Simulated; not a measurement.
Hydrazine radical anion, a single point at a B3LYP-D3(BJ)/def2-TZVP geometry. The extra electron is probably unbound and held only by the finite basis, so the energy is specific to this basis.

Input (wB97X/def2-TZVPD):

Input:
```yaml
crystal:
  periodic: [false, false, false]
  atoms:
    - {symbol: N, position_ang: [-0.70823477, -0.18709635, 0.11672179]}
    - {symbol: N, position_ang: [0.71210439, 0.18388561, 0.09653458]}
    - {symbol: H, position_ang: [-1.19362201, 0.72118653, 0.13232948]}
    - {symbol: H, position_ang: [-0.93189638, -0.56013873, -0.83814858]}
    - {symbol: H, position_ang: [1.19724228, -0.72419038, 0.06718493]}
    - {symbol: H, position_ang: [0.90118873, 0.58561782, -0.85416037]}
basis:
  gaussian:
    orbitals: def2-TZVPD
hamiltonian:
  xc: {name: wB97X}
total_charge: -1
magnetization: {spin_polarized: true, initial_magnetization: 1}
```

Output:

```
WARN dft: RAYON_NUM_THREADS=1 ignored (pool sized by the plan → 1); use --threads N
Functional definition: wB97X
integrals: 0.03 GiB planned
562 factors; their error is unknown
integrals: 0.06 GiB planned
222 factors; integrals over basis functions are off by at most 5.0e-6 eV
mean field: 0.45 GiB planned
mean field evaluation 1: about -3041.7763 eV, gradient 1.2e1 eV
mean field evaluation 2: about -3042.4945 eV, gradient 5.0e0 eV
mean field evaluation 4: about -3042.6363 eV, gradient 8.6e-1 eV
mean field evaluation 8: about -3042.6589 eV, gradient 6.9e-2 eV
mean field evaluation 16: about -3042.6220 eV, gradient 7.0e-4 eV
mean field evaluation 32: about -3042.1441 eV, gradient 3.0e0 eV
integrals: 0.10 GiB planned
a density is far from that of the atoms, so the factors are made again for it
809 factors; integrals over basis functions are off by at most 1.2e-3 eV
222 factors; integrals over basis functions are off by at most 3.6e-6 eV
mean field: 0.54 GiB planned
mean field -3042.62186650 eV, -111.8142912307 hartree, gradient 1.9e-5 eV, S^2 0.750909; 0 other end points of the search recorded, 0 dependent functions left out
reference -3042.62186836 eV, -111.8142912992 hartree; 10, 9 occupied and 100, 101 virtual orbitals, 809 factors
Total energy: -3042.62186836 eV, -111.8142912992 hartree
```
